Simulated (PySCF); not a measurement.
**singlet [C3H3]+: levels of theory compared**

Aim: a comparison of 6 runs (HF/STO-3G, BHLYP/def2-SVPD, BLYP/def2-SVPD, CAM-B3LYP/def2-SVPD, wB97M-V/def2-SVPD, wB97X/def2-SVPD) of singlet [C3H3]+. Input form: a Python script.

Program for the calculation: PySCF 2.14.0.

1 further run of the same task is left out (set aside as unsound or not needed).

## (1) The system as given

[C3H3]+ has 6 atoms, charge +1, and is taken as a singlet. SMILES of the parent species: `[CH]=C=C`. The coordinates come from a GFN2-xTB relaxation. That shape belongs to the parent species and isn't relaxed for this state.

Bond lengths: C1–C2 1.219 Å, C2–C3 1.352 Å, C1–H4 1.049 Å, C3–H5 1.075 Å, C3–H6 1.075 Å. Angles: C1–C2–C3 180.0°, C2–C1–H4 179.8°, C2–C3–H5 120.7°, C2–C3–H6 120.7°, H5–C3–H6 118.7°.

## (2) The energy at HF/STO-3G (run 1)

Contents of run.py:

```python
from pyscf import gto, scf

mol = gto.M(
    atom=[
    ('C', (-1.292660, -0.369350, -0.657880)),
    ('C', (-0.239960, -0.068180, -0.121770)),
    ('C', (0.927500, 0.266680, 0.472090)),
    ('H', (-2.197040, -0.631850, -1.119050)),
    ('H', (1.851370, 0.231880, -0.076190)),
    ('H', (0.950790, 0.570810, 1.502800)),
],
    verbose=3,
    charge=1,
    basis='sto-3g',
    max_memory=1860,
    spin=0,
)

mf = scf.RHF(mol)
mf.conv_tol = 1e-10
mf.kernel()
if not mf.converged:
    mf = mf.newton().run(mf.mo_coeff, mf.mo_occ)

energy = mf.e_tot
print('E(%s) = %.9f' % ('HF', energy))
```

Command:

```sh
OMP_NUM_THREADS=1 python run.py
```

What it wrote:

```text
converged SCF energy = -113.560167876251
E(HF) = -113.560167876
```

It took 0.9 s on 1 thread of Arm Neoverse V1, shared host; peak memory 0.099 GiB.

## (3) The energy at BHLYP/def2-SVPD (run 2)

Contents of run.py:

```python
from pyscf import gto, dft

mol = gto.M(
    atom='''
C     -2.442773    -0.697970    -1.243213
C     -0.453459    -0.128842    -0.230112
C      1.752721     0.503952     0.892121
H     -4.151804    -1.194023    -2.114698
H      3.498582     0.438190    -0.143978
H      1.796733     1.078675     2.839880
''',
    charge=1,
    basis='def2-svpd',
    spin=0,
    unit='bohr',
    verbose=3,
    max_memory=1860,
)

ks = dft.RKS(mol, xc='bhandhlyp')
ks.grids.level = 5
ks.conv_tol = 1e-10
ks.kernel()
if not ks.converged:
    ks = ks.newton().run(ks.mo_coeff, ks.mo_occ)

e_final = ks.e_tot
print('Final energy', e_final)
```

Command:

```sh
OMP_NUM_THREADS=1 python run.py
```

What it wrote:

```text
converged SCF energy = -115.526252001857
Final energy -115.52625200185716
```

Wall time 12 s (1 thread of Arm Neoverse V1, shared host); peak memory 0.4 GiB.

Runs 3 to 4 aren't shown in full; the table further down has their settings and results.

## (4) The energy at wB97M-V/def2-SVPD (run 5)

Contents of input.py:

```python
from pyscf import gto, dft

mol = gto.Mole()
mol.atom = [
    ('C', (-1.292660, -0.369350, -0.657880)),
    ('C', (-0.239960, -0.068180, -0.121770)),
    ('C', (0.927500, 0.266680, 0.472090)),
    ('H', (-2.197040, -0.631850, -1.119050)),
    ('H', (1.851370, 0.231880, -0.076190)),
    ('H', (0.950790, 0.570810, 1.502800)),
]
mol.spin = 0
mol.max_memory = 1860
mol.basis = 'def2-svpd'
mol.verbose = 3
mol.charge = 1
mol.build()

mf = dft.RKS(mol, xc='wb97m-v')
mf.grids.level = 5
mf.conv_tol = 1e-10
mf.nlcgrids.level = 1
mf.kernel()
if not mf.converged:
    mf = mf.newton().run(mf.mo_coeff, mf.mo_occ)

e_tot = mf.e_tot
print(f'total energy: {e_tot:.8f} hartree')
```

Command:

```sh
OMP_NUM_THREADS=1 python input.py
```

What it wrote:

```text
converged SCF energy = -115.540121394074
total energy: -115.54012139 hartree
```

It took 54 s on 1 thread of Arm Neoverse V1, shared host; peak memory 0.45 GiB.

## (5) A single-point energy at wB97X/def2-SVPD (run 6)

Contents of run.py:

```python
from pyscf import gto, dft

molecule = gto.M(
    atom='''
C     -2.442773    -0.697970    -1.243213
C     -0.453459    -0.128842    -0.230112
C      1.752721     0.503952     0.892121
H     -4.151804    -1.194023    -2.114698
H      3.498582     0.438190    -0.143978
H      1.796733     1.078675     2.839880
''',
    unit='bohr',
    max_memory=1860,
    verbose=3,
    basis='def2-svpd',
    charge=1,
)

mf = dft.RKS(molecule)
mf.xc = 'wb97x'
mf.conv_tol = 1e-10
mf.grids.level = 5
mf.kernel()
if not mf.converged:
    mf = mf.newton().run(mf.mo_coeff, mf.mo_occ)

e_final = mf.e_tot
print('E(%s) = %.9f' % ('WB97X', e_final))
```

Command:

```sh
OMP_NUM_THREADS=1 python run.py
```

What it wrote:

```text
converged SCF energy = -115.556878526383
E(WB97X) = -115.556878526
```

It took 15 s on 1 thread of Arm Neoverse V1, shared host; peak memory 0.4 GiB.

## (6) Overview of the runs

| run | level | integration grid | nlc grid | energy (Eh) | HOMO energy (eV) | LUMO energy (eV) | HOMO–LUMO gap (eV) | wall time |
| --- | --- | --- | --- | --- | --- | --- | --- | --- |
| 1 | HF/STO-3G | – | – | -113.560168 | -17.84 | -5.45 | 12.39 | 0.9 s |
| 2 | BHLYP/def2-SVPD | 5 | – | -115.526252 | -16.66 | -9.93 | 6.73 | 12 s |
| 3 | BLYP/def2-SVPD | 5 | – | -115.559776 | -14.14 | -12.03 | 2.12 | 11 s |
| 4 | CAM-B3LYP/def2-SVPD | 5 | – | -115.523903 | -16.93 | -9.97 | 6.96 | 16 s |
| 5 | wB97M-V/def2-SVPD | 5 | 1 | -115.540121 | -17.81 | -8.91 | 8.89 | 54 s |
| 6 | wB97X/def2-SVPD | 5 | – | -115.556879 | -17.97 | -8.86 | 9.11 | 15 s |

## (7) Outcome

```
            quantity          value
 run 6: total energy  -115.55688 Eh
  run 6: HOMO energy      -17.97 eV
  run 6: LUMO energy       -8.86 eV
run 6: HOMO–LUMO gap        9.11 eV
```

**Reading.** The HOMO–LUMO gap runs from 2.12 eV (BLYP/def2-SVPD) to 12.39 eV (HF/STO-3G). The two ends differ in method and basis. Totals of different functionals can't be ranked against each other. In run 1 the basis is minimal, so the values are rough. All runs together took 1.8 min, the longest 54 s.
